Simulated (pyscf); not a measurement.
## Substitution at O: `[OH][SiH]([OH])[F]` + `[H]` [doublet] → `[OH][SiH][F]` [doublet] + `[OH2]`

Gas phase, doublet surface, charge 0. Bonds broken: Si2–O7. Bonds formed: O7–H8. Single points on ωB97X-D3(BJ)/def2-SVP structures (PySCF, gas phase).

Transition state (Å):

```xyz
8

O      0.4041    -0.4838    -1.3884
Si     0.0699     0.8037    -0.4051
F     -1.5399     0.8975    -0.1871
H      0.1450    -1.3589    -1.0808
H      1.3479     0.3043     1.5571
H      0.4421     2.0246    -1.1770
O      0.3899     0.2957     1.3466
H     -0.1282    -0.3107     2.2009
```

One imaginary mode, 1863i cm⁻¹; descent along it reached the two sides named, in the forms told below.

```json
[
 {"bond": "Si2–O7", "change": "breaks", "reactant side (Å)": "1.650", "saddle": "1.852", "product side": "3.3"},
 {"bond": "O7–H8", "change": "forms", "reactant side (Å)": "3.2", "saddle": "1.169", "product side": "0.970"}
]
```

Electronic energies relative to the separated reactants (kcal/mol):

```tsv
level	barrier	reaction energy	reverse barrier
ωB97X-D3(BJ)/def2-TZVP	37.2	+17.6	19.6
PBE/def2-TZVP	22.4	+11.7	10.7
r²SCAN/def2-TZVP	26.2	+14.6	11.6
B3LYP-D3(BJ)/def2-TZVP	27.3	+13.3	14.0
PBE0-D3(BJ)/def2-TZVP	29.2	+14.8	14.4
M06-2X/def2-TZVP	34.1	+17.9	16.1
ωB97M-D3(BJ)/def2-TZVP	33.7	+17.5	16.2
HF/def2-TZVP	57.4	+21.7	35.8
```

With ωB97M-D3(BJ)/def2-TZVP energies and thermal terms (ideal gas, 1 atm, RRHO with modes under 100 cm⁻¹ raised to 100, one conformer, R ln 2 for chiral ones without a mode under 150 cm⁻¹), in kcal/mol:

```tsv
T (K)	ΔH‡	ΔG‡	ΔH	ΔG
298	33.1	40.2	+21.0	+17.6
600	32.6	47.6	+19.9	+14.6
900	32.3	55.2	+18.5	+12.3
1200	32.0	62.8	+17.1	+10.5
```

On the product side the descent ends in a bound adduct, 8.3 kcal/mol under the separated species and 27.8 kcal/mol under the saddle at ωB97X-D3(BJ)/def2-TZVP. The same reactants also have a lower saddle, but it only leads back to the same species, HO–SiH(OH)–F + H• (barrier +13.8 kcal/mol at ωB97M-D3(BJ)/def2-TZVP, against +33.7 kcal/mol here). One saddle was located; it need not be the lowest between these sides. The angle at the attacked O is 139°.
